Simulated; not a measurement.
Born–Oppenheimer molecular dynamics of C$_{2}$F (3 atoms, charge -1, multiplicity 1). It starts from a relaxed structure.

Computed with an electronic-structure code, RKS PBE-D4/def2-SVP.

- ensemble: NVE (velocity Verlet)
- time step: 1 fs
- steps asked: 166
- starting velocities drawn for: 500 K
- seed: 56481

First frame:

```xyz
3
Properties=species:S:1:pos:R:3
C 0.530 1.107 0.414
C 0.012 0.024 0.009
F -0.542 -1.132 -0.423
```

(1) What does the run give?

(2) What happens to the structure?

(3) How do temperature and energy run in time?

Results:

(1) All steps were run.

```json
{"steps done": "166", "time covered": "166 fs", "mean temperature over the second half": "273 K", "spread of the potential energy over the second half": "5.1 meV per atom", "mean potential energy of the second half above the start": "9.9 meV per atom"}
```

The conserved energy stayed within 0.14 meV per atom of its start (net change 0.012 meV per atom), so the integration is sound. The temperature averaged 0.55 of the 500 K drawn at the start: a run that starts near a minimum puts about half its kinetic energy into the potential. A run of 0.17 ps of so small a system gives no equilibrium averages. Limits of this set-up: an anion without diffuse functions, the dipole of an ion depends on the origin.

(2) The same pairs are bonded in the first frame and the last. Pairs count as bonded within 1.25 times the sum of covalent radii (0.12 Å more for H–H). This is one draw of velocities; another would differ in detail.

(3) 
```csv
time (fs),T (K),potential energy less start (eV),conserved less start (meV/atom)
0.0,500,0.000,0.00
13.0,239,0.034,0.09
26.0,28,0.061,0.09
39.0,302,0.026,0.06
52.0,463,0.005,0.06
65.0,177,0.042,0.07
78.0,81,0.054,0.11
91.0,354,0.019,0.01
104.0,294,0.027,0.11
117.0,286,0.028,0.04
130.0,168,0.043,0.05
143.0,185,0.041,0.08
156.0,385,0.015,0.06
```

Time of the run: 57 s on 1 thread of Intel(R) Xeon(R) Platinum 8375C CPU @ 2.90GHz (Ice Lake) (shared host), peak memory 0.1 GiB.
